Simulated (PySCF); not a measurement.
Spectrum to structure. Computed with PySCF, TDDFT CAM-B3LYP/def2-SVPD, vertical, gas phase, core orbitals frozen in the response. Geometries: GFN2-xTB, one conformer each.

```tsv
state	E (eV)	f
S1	7.87	0.0001
S2	8.17	0.011
S3	8.20	0.0024
S4	8.33	0.0034
S5	8.45	0.0025
S6	8.68	0.0029
S7	8.86	0.0021
S8	8.97	0.0089
```

Problem. Which structure fits? All have the formula C5H7N.
A. `C(/C)(=C\C)C#N`
B. `[H]/N=C/C=C\C=C`
C. `N#CCC1CC1`

Solution. C. Its S1, at 7.87 eV, is the highest among the candidates; the nearest of the others has S1 at 6.23 eV. S1 is HOMO-3→LUMO+4 (22%), HOMO-2→LUMO+5 (19%), HOMO-2→LUMO+4 (9%). Löwdin shares by element: HOMO carbon 75% or more (atoms not listed hold the other 25%); LUMO carbon 43% or more, hydrogen 12% or more (atoms not listed hold the other 46%). At the same level the other candidates give, for their lowest levels:
- `C/C=C(/C)C#N`: 6.23 eV (f 0.371); 6.80 eV (f 0.000); 7.03 eV (f 0.000); 7.21 eV (f 0.000); 7.95 eV (f 0.013); T1 3.72 eV; HOMO -8.93, LUMO 0.00 eV
- `[H]/N=C/C=C\C=C`: 4.52 eV (f 0.001); 5.14 eV (f 0.836); 6.47 eV (f 0.064); 6.83 eV (f 0.011); 6.85 eV (f 0.004); T1 2.75 eV; HOMO -8.07, LUMO -0.69 eV

The values belong to the conformer `[N:1]#[C:2][CH2:3][CH:4]1[CH2:5][CH2:6]1`: C2–C3–C4–C5 85°.
Triplets come from the Tamm–Dancoff approximation.

Time and hardware: 3 timed runs behind this (TDDFT CAM-B3LYP/def2-SVPD; inputs of 13 atoms) needed 17 to 22 s of wall time each, on one thread (processor not recorded).
